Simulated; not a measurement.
Compare A (`CC1=NC1C`) with its isomer B (`CC=C=CN`).

Program: an electronic-structure code. Geometries: PBE0-D4/def2-TZVP. ΔE: electronic, gas phase. CCSD(T)/CBS adds triple-zeta CCSD(T) − MP2 to the extrapolated MP2 energy (def2 sets, frozen cores). Functionals use def2-TZVPP. B3LYP here is the variant with VWN-RPA as its local correlation; programs differ in this. Each species was taken in one conformer, which may not be the lowest.

Task: Which isomer does CCSD(T)/CBS put lower? Give the gap. (An estimate is asked.)

Result: the program gave: B, by 1.3 kJ/mol. So small a gap doesn't settle the order.

Task: Give E(B) − E(A) in kJ/mol with CCSD(T)/def2-TZVPP, MP2/def2-TZVPP, B3LYP, B3LYP-D4, ωB97M-V, PBE0-D4, CCSD/def2-TZVPP. (Best estimate.)

Result: The calculation gave: CCSD(T)/def2-TZVPP 3.5, MP2/def2-TZVPP 14.2, B3LYP -18.8, B3LYP-D4 -17.0, ωB97M-V -0.4, PBE0-D4 -0.5, CCSD/def2-TZVPP 2.5. The order is the other way round with CCSD(T)/def2-TZVPP, MP2/def2-TZVPP, CCSD/def2-TZVPP.

Largest T1 diagnostic: 0.012.

In def2-TZVPP, CCSD(T) changes the Hartree–Fock value by +11.5 kJ/mol (the triples alone add +0.9 kJ/mol) and MP2 changes it by +22.2 kJ/mol. From PBE to PBE0 (25 % exact exchange), in def2-TZVPP and without D4, E(B) − E(A) moves by +6.1 kJ/mol.

Wall times of runs on species here (12 atoms): PBE0-D4/def2-TZVPP single point (2 runs), 2 to 2.3 s each; B97M-V/def2-TZVPP single point, 8.5 s; PBE0-D4/def2-TZVP relaxation (2 runs), 20 to 21 s each; PBE0-D4/def2-TZVP vibrational analysis, 2.8 min. They ran on 4 threads of Arm Neoverse V2 (where recorded). Some hosts were shared, so the times are rough. The program was a development build.
